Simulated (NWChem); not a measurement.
Correlation energy of acetic acid (C$_{2}$H$_{4}$O$_{2}$)

```
C
O 1 1.2018
O 1 1.3428 2 122.42
H 3 0.9696 1 106.19 2 0.00
C 1 1.4994 2 125.86 3 180.00
H 5 1.0951 1 109.63 2 0.00
H 5 1.0998 6 110.17 1 -121.00
H 5 1.0998 6 110.17 7 -117.99
```
Charge 0, spin multiplicity 1.

All runs are NWChem calculations. The geometry was optimised at PBE0/def2-SVP, a minimum by its harmonic frequencies. It is one conformer; others weren't searched.

Basis set: 6-311G**. Each correlation energy counts from its own Hartree-Fock reference.

```json
[
 {"method": "CCSD(T)", "correlation energy (mHa)": "-726.0", "difference from CCSD(T)": "0.0"},
 {"method": "CCSD", "correlation energy (mHa)": "-701.2", "difference from CCSD(T)": "+24.8"},
 {"method": "MP2", "correlation energy (mHa)": "-680.5", "difference from CCSD(T)": "+45.5"},
 {"method": "SCS-MP2", "correlation energy (mHa)": "-663.9", "difference from CCSD(T)": "+62.1"},
 {"method": "CCSD+T(CCSD)", "correlation energy (mHa)": "-727.7", "difference from CCSD(T)": "-1.7"},
 {"method": "CR-CCSD[T]", "correlation energy (mHa)": "-721.0", "difference from CCSD(T)": "+5.0"},
 {"method": "CR-CCSD(T)", "correlation energy (mHa)": "-719.7", "difference from CCSD(T)": "+6.3"}
]
```

The values span 63.8 mHa, from CCSD+T(CCSD) (lowest) to SCS-MP2 (highest). 

The correlated methods keep 4 core orbitals frozen. The Pople sets run with spherical d functions. No row is a measurement; the coupled-cluster row has its own basis-set and correlation limits.
